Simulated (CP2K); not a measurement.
# C2H5NO (N-methylformamide): HF/3-21G, part 2 of 2

CP2K 2026.2. Earlier steps stand in the parts before.

## 3. The doublet cation, same level

Input file mol.inp:

```
&GLOBAL
   PROJECT_NAME mol
   RUN_TYPE ENERGY
   PRINT_LEVEL MEDIUM
&END GLOBAL

&FORCE_EVAL
   METHOD QUICKSTEP
   &DFT
      BASIS_SET_FILE_NAME ./3_21g.basis
      POTENTIAL_FILE_NAME POTENTIAL
      CHARGE 1
      MULTIPLICITY 2
      UNRESTRICTED_KOHN_SHAM T
      ! Quickstep
      &QS
         METHOD GAPW
         EPS_DEFAULT 1.0E-10
      &END QS
      &MGRID
         CUTOFF 280
         REL_CUTOFF 50
         NGRIDS 4
      &END MGRID
      &POISSON
         PERIODIC NONE
         POISSON_SOLVER MULTIPOLE
      &END POISSON
      ! SCF settings
      &SCF
         SCF_GUESS ATOMIC
         EPS_SCF 1.0E-06
         MAX_SCF 150
         ADDED_MOS 5
         &DIAGONALIZATION
            ALGORITHM STANDARD
         &END DIAGONALIZATION
         &MIXING
            METHOD DIRECT_P_MIXING
            ALPHA 0.4
         &END MIXING
      &END SCF
      &XC
         &XC_FUNCTIONAL NONE
         &END XC_FUNCTIONAL
         &HF
            FRACTION 1
            &SCREENING
               EPS_SCHWARZ 1.0E-10
            &END SCREENING
            &MEMORY
               MAX_MEMORY 1050
            &END MEMORY
         &END HF
      &END XC
      &PRINT
         &MOMENTS
            PERIODIC F
            REFERENCE COM
            MAX_MOMENT 1
         &END MOMENTS
         &MO ON
            ENERGIES T
            OCCUPATION_NUMBERS T
            NDIGITS 6
            &EACH
               QS_SCF 0
            &END EACH
            ADD_LAST NUMERIC
         &END MO
         &LOWDIN ON
         &END LOWDIN
         &HIRSHFELD OFF
         &END HIRSHFELD
      &END PRINT
   &END DFT
   ! atoms, cell and kinds
   &SUBSYS
      ! box in angstrom
      &CELL
         ABC 9.8 9.7 10.6
         PERIODIC NONE
      &END CELL
      &COORD
         C     -0.320000     0.595900    -0.882400
         N     -0.338700    -0.404500     0.154300
         C      0.657300    -0.546900     1.055200
         O      1.660900     0.125800     1.103700
         H     -0.361800     0.139400    -1.874400
         H     -1.155500     1.292800    -0.777800
         H      0.613100     1.148900    -0.787900
         H     -1.123200    -1.028900     0.223800
         H      0.456500    -1.368700     1.768300
      &END COORD
      &TOPOLOGY
         &CENTER_COORDINATES
         &END CENTER_COORDINATES
      &END TOPOLOGY
      &KIND C
         BASIS_SET 3-21G
         POTENTIAL ALL
         LEBEDEV_GRID 194
         RADIAL_GRID 100
      &END KIND
      &KIND N
         BASIS_SET 3-21G
         POTENTIAL ALL
         LEBEDEV_GRID 194
         RADIAL_GRID 100
      &END KIND
      &KIND O
         BASIS_SET 3-21G
         POTENTIAL ALL
         LEBEDEV_GRID 194
         RADIAL_GRID 100
      &END KIND
      &KIND H
         BASIS_SET 3-21G
         POTENTIAL ALL
         LEBEDEV_GRID 194
         RADIAL_GRID 100
      &END KIND
   &END SUBSYS
&END FORCE_EVAL
```

Command:

```bash
$ OMP_NUM_THREADS=1 cp2k.psmp -i mol.inp > mol.out 2>&1
```

What it wrote:

```text
CP2K| version string:                                       CP2K version 2026.2
 CP2K| Input file name                                                   mol.inp

 GLOBAL| Basis set file name                                       ./3_21g.basis
 GLOBAL| Potential file name                                           POTENTIAL
 GLOBAL| Coordinate file name                                      __STD_INPUT__
 GLOBAL| Method name                                                        CP2K
 GLOBAL| Project name                                                        mol
 GLOBAL| Run type                                                         ENERGY
 GLOBAL| FFT library                                                       FFTW3
 GLOBAL| Diagonalization library                                       ScaLAPACK
 GLOBAL| Global print level                                               MEDIUM
 GLOBAL| Total number of message passing processes                             1
 GLOBAL| Number of threads for this process                                    1
 GLOBAL| CPU model name                          AMD EPYC 7R43 64-Core Processor

 CELL| Volume [angstrom^3]:                                          1007.636000
 CELL| Vector a [angstrom]:       9.800     0.000     0.000   |a| =     9.800000
 CELL| Vector b [angstrom]:       0.000     9.700     0.000   |b| =     9.700000
 CELL| Vector c [angstrom]:       0.000     0.000    10.600   |c| =    10.600000
 CELL| Angle (b,c), alpha [degree]:                                    90.000000
 CELL| Angle (a,c), beta  [degree]:                                    90.000000
 CELL| Angle (a,b), gamma [degree]:                                    90.000000
 CELL| Numerically orthorhombic:                                             YES
 CELL| Periodicity                                                          NONE

 GENERATE|  Preliminary Number of Bonds generated:                             0
 GENERATE|  Achieved consistency in connectivity generation.

 PW_GRID| Information for grid number                                          1
 PW_GRID| Cutoff [a.u.]                                                     28.3
 PW_GRID| spherical cutoff:                                                   NO
 PW_GRID|   Bounds   1              0      49                Points:          50
 PW_GRID|   Bounds   2              0      49                Points:          50
 PW_GRID|   Bounds   3              0      49                Points:          50
 PW_GRID| Volume element (a.u.^3)  0.5440E-01     Volume (a.u.^3)      6799.8649
 PW_GRID| Grid span                                                    HALFSPACE

 DFT| Spin unrestricted (spin-polarized) Kohn-Sham calculation               UKS
 DFT| Multiplicity                                                             2
 DFT| Number of spin states                                                    2
 DFT| Charge                                                                   1
 DFT| Self-interaction correction (SIC)                                       NO
 DFT| Cutoffs: density                                              1.000000E-10
 DFT|          gradient                                             1.000000E-10
 DFT|          tau                                                  1.000000E-10
 DFT|          cutoff_smoothing_range                               0.000000E+00
 DFT| XC density smoothing                                                  NONE
 DFT| XC derivatives                                                          PW

 FUNCTIONAL| NO EXCHANGE-CORRELATION FUNCTIONAL USED.

[... 250 lines left out ...]
  Step     Update method      Time    Convergence         Total energy    Change
[... 1 line left out ...]
  Decoupling Energy:                                               0.0901407293
[... 2 lines left out ...]
  Decoupling Energy:                                               0.0890966468
[... 1 line left out ...]
  Decoupling Energy:                                               0.0885006539
[... 1 line left out ...]
  Decoupling Energy:                                               0.0880743820
[... 1 line left out ...]
  Decoupling Energy:                                               0.0877901787
[... 1 line left out ...]
  Decoupling Energy:                                               0.0872357341
[... 1 line left out ...]
  Decoupling Energy:                                               0.0873131520
[... 1 line left out ...]
  Decoupling Energy:                                               0.0872670170
[... 1 line left out ...]
  Decoupling Energy:                                               0.0872868174
[... 1 line left out ...]
  Decoupling Energy:                                               0.0870893434
[... 1 line left out ...]
  Decoupling Energy:                                               0.0870234151
[... 1 line left out ...]
  Decoupling Energy:                                               0.0870279549
[... 1 line left out ...]
  Decoupling Energy:                                               0.0869990126
[... 1 line left out ...]
  Decoupling Energy:                                               0.0869964883
[... 1 line left out ...]
  Decoupling Energy:                                               0.0869952162
[... 1 line left out ...]
  Decoupling Energy:                                               0.0869942641
[... 1 line left out ...]
  Decoupling Energy:                                               0.0869940232
[... 1 line left out ...]
  Decoupling Energy:                                               0.0869939703
[... 1 line left out ...]
  Decoupling Energy:                                               0.0869940048
[... 1 line left out ...]
  Decoupling Energy:                                               0.0869939866
[... 1 line left out ...]
  Decoupling Energy:                                               0.0869940167
[... 1 line left out ...]
  Decoupling Energy:                                               0.0869940078
[... 1 line left out ...]
  Decoupling Energy:                                               0.0869940347
[... 1 line left out ...]
  Decoupling Energy:                                               0.0869940309
[... 1 line left out ...]
  Decoupling Energy:                                               0.0869940206
[... 1 line left out ...]
  Decoupling Energy:                                               0.0869940276
[... 1 line left out ...]
  Decoupling Energy:                                               0.0869940188
[... 1 line left out ...]
  Decoupling Energy:                                               0.0869940197
    28 DIIS/Diag.  0.85E-06    0.5     0.00000030      -206.4996235635  6.05E-12

  *** SCF run converged in    28 steps ***

  Electronic density on regular grids:        -22.7824323848        8.2175676152
  Core density on regular grids:                4.9999999991      -27.0000000009
  Hard and soft densities (Lebedev):          -35.4763111876      -27.2587237351
  Total Rho_soft + Rho1_hard - Rho1_soft      -31.0000198372
  Total charge density (r-space):             -26.0000198381
  Total Rho_soft + Rho0_soft (g-space):         0.9999800980

  Overlap energy of the core charge distribution:               0.00000560747925
  Self energy of the core charge distribution:               -185.98756000350252
  Core Hamiltonian energy:                                    -25.41591944956620
  Hartree energy:                                              63.15956155771900
  Exchange-correlation energy:                                  0.00000000000000
  Hartree-Fock Exchange energy:                               -26.62334876487930

  GAPW| Exc from hard and soft atomic rho1:                     0.00000000000000
  GAPW| local Eh = 1 center integrals:                        -31.63236251076340

  Total energy:                                              -206.49962356351315

 MO| ALPHA EIGENVALUES AND OCCUPATION NUMBERS
 MO|
 MO|  Index      Eigenvalue [a.u.]        Eigenvalue [eV]             Occupation
 MO|      1             -20.781854            -565.502999               1.000000
 MO|      2             -15.904742            -432.790034               1.000000
 MO|      3             -11.549295            -314.272307               1.000000
[... 17 lines of this table left out ...]
 MO|     21               0.130384               3.547940               0.000000
 MO| Sum:                                                              16.000000
 MO| E(Fermi):           -0.739982 a.u.        -20.135923 eV
 MO| Band gap:            0.679096 a.u.         18.479142 eV

 MO| BETA EIGENVALUES AND OCCUPATION NUMBERS
 MO|
 MO|  Index      Eigenvalue [a.u.]        Eigenvalue [eV]             Occupation
 MO|      1             -20.754270            -564.752420               1.000000
 MO|      2             -15.875344            -431.990071               1.000000
 MO|      3             -11.565439            -314.711588               1.000000
[... 16 lines of this table left out ...]
 MO|     20               0.102970               2.801950               0.000000
 MO| Sum:                                                              15.000000
 MO| E(Fermi):           -0.708384 a.u.        -19.276098 eV
 MO| Band gap:            0.479278 a.u.         13.041808 eV

  Integrated spin density:                                          0.9999974194
  Integrated absolute spin density:                                 2.1749219090
  Ideal and single determinant S**2 :                    0.750000       0.994764

 !-----------------------------------------------------------------------------!
                     Mulliken Population Analysis

 #  Atom  Element  Kind  Atomic population (alpha,beta) Net charge  Spin moment
       1     C        1         3.167750     3.292021    -0.459771    -0.124271
       2     N        2         4.291078     3.308130    -0.599207     0.982948
       3     C        1         2.348150     3.085487     0.566363    -0.737337
[... 5 lines of this table left out ...]
       9     H        4         0.361469     0.309919     0.328612     0.051549
 # Total charge and spin       16.000000    15.000000     1.000000     1.000000

 !-----------------------------------------------------------------------------!

 LOWDIN POPULATION ANALYSIS

 #  Atom  Element  Kind  Atomic population (alpha,beta) Net charge  Spin moment
       1     C        1         3.040414     3.112727    -0.153141    -0.072314
       2     N        2         3.898675     3.042034     0.059291     0.856641
       3     C        1         2.614821     3.191583     0.193596    -0.576763
[... 5 lines of this table left out ...]
       9     H        4         0.450180     0.421293     0.128527     0.028888
 # Total charge and spin       16.000000    15.000000     1.000000     1.000000

 ELECTRIC/MAGNETIC MOMENTS
  Reference Point [Bohr]              9.55945919      9.14476340     10.76959484
  Charges
    Electronic=    -31.00000000    Core=    32.00000000    Total=     1.00000000
  Dipoles are based on the traditional operator.
  Dipole moment [Debye]
    X= -0.4366624E+01 Y= -0.1767714E+01 Z= -0.1412514E+01  Total=      4.9180698

 ENERGY| Total FORCE_EVAL ( QS ) energy [hartree]           -206.499623563513154

 MEMORY| Estimated peak process memory [MiB]                                 593

 -------------------------------------------------------------------------------
 ----                             MULTIGRID INFO                            ----
 -------------------------------------------------------------------------------
 count for grid        1:           3224          cutoff [a.u.]          140.00
 count for grid        2:            588          cutoff [a.u.]           46.67
 count for grid        3:            207          cutoff [a.u.]           15.56
 count for grid        4:             12          cutoff [a.u.]            5.19
 total gridlevel count  :           4031

 -------------------------------------------------------------------------------
 -                                                                             -
 -                                T I M I N G                                  -
 -                                                                             -
 -------------------------------------------------------------------------------
 SUBROUTINE                       CALLS  ASD         SELF TIME        TOTAL TIME
                                MAXIMUM       AVERAGE  MAXIMUM  AVERAGE  MAXIMUM
 CP2K                                 1  1.0    0.019    0.019   15.708   15.708
 qs_energies                          1  2.0    0.000    0.000   15.316   15.316
 scf_env_do_scf                       1  3.0    0.000    0.000   14.893   14.893
 scf_env_do_scf_inner_loop           28  4.0    0.003    0.003   14.893   14.893
 fft_wrap_pw1pw2                    571  9.3    0.006    0.006   10.145   10.145
 fft_wrap_pw1pw2_140                229 10.1    0.221    0.221    9.415    9.415
 qs_ks_update_qs_env                 28  5.0    0.000    0.000    9.090    9.090
 rebuild_ks_matrix                   28  6.0    0.000    0.000    9.087    9.087
 qs_ks_build_kohn_sham_matrix        28  7.0    0.007    0.007    9.087    9.087
 qs_rho_update_rho_low               29  5.0    0.001    0.001    5.956    5.956
 calculate_rho_elec                  58  6.0    0.280    0.280    5.939    5.939
 density_rs2pw                       58  7.0    0.003    0.003    5.206    5.206
 fft3d_s                            572 11.3    4.324    4.324    4.347    4.347
 pw_gather_s                        317 10.7    3.740    3.740    3.740    3.740
 sum_up_and_integrate                28  8.0    0.000    0.000    3.459    3.459
 -------------------------------------------------------------------------------

 -------------------------------------------------------------------------------
```

Run time: 17 s. Hardware: 1 thread of AMD EPYC 7R43 (Zen 3), shared host; peak memory 0.57 GiB.

## 4. Results

This closing draws on all 2 parts.

Level: HF/3-21G.

| quantity | value |
| --- | --- |
| singlet C2H5NO: total energy | -206.80003 Eh |
| singlet C2H5NO: dipole moment | 3.97 D |
| singlet C2H5NO: HOMO energy | -10.33 eV |
| singlet C2H5NO: LUMO energy | 5.82 eV |
| singlet C2H5NO: HOMO–LUMO gap | 16.15 eV |
| doublet cation: total energy | -206.49962 Eh |
| doublet cation: HOMO energy (highest over α and β) | -19.28 eV |
| doublet cation: LUMO energy (lowest over α and β) | -6.23 eV |
| doublet cation: ⟨S²⟩ | 0.995 |
| vertical ionisation energy (to the doublet cation) | 8.174 eV |

**Reading.** Removing an electron at fixed nuclei costs 8.17 eV (789 kJ/mol). The negative HOMO energy of the first species, 10.33 eV, lies 2.16 eV above that difference. ⟨S²⟩ (doublet cation) is 0.99 where a pure doublet has 0.75: the reference is spin-contaminated.
